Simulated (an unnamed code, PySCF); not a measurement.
Gas-phase reaction in SMILES: [Li][F] → Li atom + F atom (the F-Li bond breaks)

Wanted: bond dissociation energy (enthalpy at 298 K), in kcal/mol. Set-up: spin-orbit terms left out; non-relativistic; 6-31G* and kin with 6d, 5d where marked; open shells spin-unrestricted; frozen cores in correlated levels. Basis-set limits of correlation are two-point, X^-3; Hartree-Fock from the larger set. First-principles rows: single points at B3LYP-D3(BJ) geometries (unnamed code), with unscaled harmonic terms from B3LYP/6-31G* at its own minima.

| species | coefficient | E at M06-2X/6-31G* (5d) (PySCF), Eh | E at M06-2X/def2-TZVPD (PySCF), Eh | H(298 K) - E, kcal/mol |
|---|---|---|---|---|
| [Li][F] | -1 | -107.37014 | -107.43323 | 3.55 |
| Li atom | +1 | -7.47951 | -7.48194 | 1.48 |
| F atom | +1 | -99.68153 | -99.73422 | 1.48 |

Coupled cluster (unnamed code) is a level with limits of its own, used here on species with T1 under 0.025 (0.045 for open shells) and stable references: CCSD(T)/CBS(def2-TZVPPD,def2-QZVPPD). Value to compare with, CCSD(T)/CBS(def2-TZVPPD,def2-QZVPPD) (unnamed code): 136.8 kcal/mol. 1 Eh = 627.5095 kcal/mol.

Problem. Work the quantity out at each level, and compare with CCSD(T)/CBS(def2-TZVPPD,def2-QZVPPD) (unnamed code).

Solution. 
- M06-2X/6-31G* (5d): the sum of coefficient times E is 0.20910 Eh, or 131.21 kcal/mol; the thermal terms add -0.59. Result: 130.6 kcal/mol. Its difference against CCSD(T)/CBS(def2-TZVPPD,def2-QZVPPD) (unnamed code) is -6.2 kcal/mol.
- M06-2X/def2-TZVPD: the sum of coefficient times E is 0.21707 Eh, or 136.21 kcal/mol; the thermal terms add -0.59. Result: 135.6 kcal/mol. Its difference against CCSD(T)/CBS(def2-TZVPPD,def2-QZVPPD) (unnamed code) is -1.2 kcal/mol.
